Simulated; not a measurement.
Input file:

```yaml
crystal:
  periodic: [false, false, false]
  atoms:
    - {symbol: O, position_ang: [0.000000, 0.000000, 0.000000]}
    - {symbol: C, position_ang: [0.000000, 0.000000, 2.324331]}
basis:
  gaussian: {orbitals: 6-31G}
correlation: {method: fic_mrcisd_q_relaxed, electrons: valence, active_space: {window: {electrons: 6, orbitals: 3}}}
```

```sh
$ dft run in.yaml --threads 1 --pin off --events-out ev --progress --plain --max-ram 2393MiB
```

Q: How does this run end?

A: Converged. The input was made wrong on purpose (coordinates in the wrong unit), so the run isn't a sound calculation of what was asked.
```
202 factors; integrals over basis functions are off by at most 2.2e-4 eV
mean field evaluation 1: about -3030.1871 eV, gradient 7.1e1 eV
mean field evaluation 2: about -3030.1875 eV, gradient 7.1e1 eV
mean field evaluation 4: about -3050.0827 eV, gradient 1.9e1 eV
mean field evaluation 8: about -3055.2678 eV, gradient 5.8e-1 eV
mean field evaluation 16: about -3055.2690 eV, gradient 6.5e-5 eV
mean field evaluation 32: about -3054.1910 eV, gradient 5.9e-1 eV
mean field evaluation 64: about -3054.5528 eV, gradient 1.6e-2 eV
mean field evaluation 96: about -3054.5528 eV, gradient 8.9e-4 eV
mean field evaluation 128: about -3033.3586 eV, gradient 6.1e-1 eV
mean field evaluation 160: about -3054.5528 eV, gradient 1.0e-2 eV
mean field -3055.26897601 eV, -112.2790639326 hartree, gradient 3.2e-6 eV, S^2 0.000000; 13 other end points of the search recorded, 0 dependent functions left out; unrestricted orbitals would lower it
reference -3055.26897601 eV, -112.2790639326 hartree; 7, 7 occupied and 11, 11 virtual orbitals, 202 factors
state -3055.26897601 eV, -112.2790639326 hartree
...
contracted CI cycle  82: correlation -3.70880056 eV, -0.1362959067 hartree, residual 4.85e-4 eV
contracted CI cycle  83: correlation -3.70880056 eV, -0.1362959066 hartree, residual 6.93e-5 eV
contracted CI cycle  84: correlation -3.70880056 eV, -0.1362959066 hartree, residual 3.01e-5 eV
contracted CI cycle  85: correlation -3.70880056 eV, -0.1362959067 hartree, residual 2.14e-5 eV
contracted CI cycle  86: correlation -3.70880056 eV, -0.1362959067 hartree, residual 2.54e-5 eV
contracted CI cycle  87: correlation -3.70880056 eV, -0.1362959067 hartree, residual 8.67e-5 eV
contracted CI cycle  88: correlation -3.70880056 eV, -0.1362959066 hartree, residual 4.34e-5 eV
contracted CI cycle  89: correlation -3.70880056 eV, -0.1362959066 hartree, residual 1.82e-5 eV
contracted CI cycle  90: correlation -3.70880056 eV, -0.1362959067 hartree, residual 1.11e-5 eV
contracted CI cycle  91: correlation -3.70880056 eV, -0.1362959067 hartree, residual 8.65e-6 eV
state -3055.26897601 eV, -112.2790639326 hartree; corrected -3060.85894467 eV, -112.4844914919 hartree
WARN: 3 active orbitals are nearly empty or full. The corrections depend on them more than the energy does, and are more stable in an active space without them
Total energy: -3060.85894467 eV, -112.4844914919 hartree
```

Timing: a run of the calculation behind this (2 atoms in its input) took 0.72 s of wall time on one thread of Arm Neoverse V2. The host was shared, so the time is rough. The program was a development build.
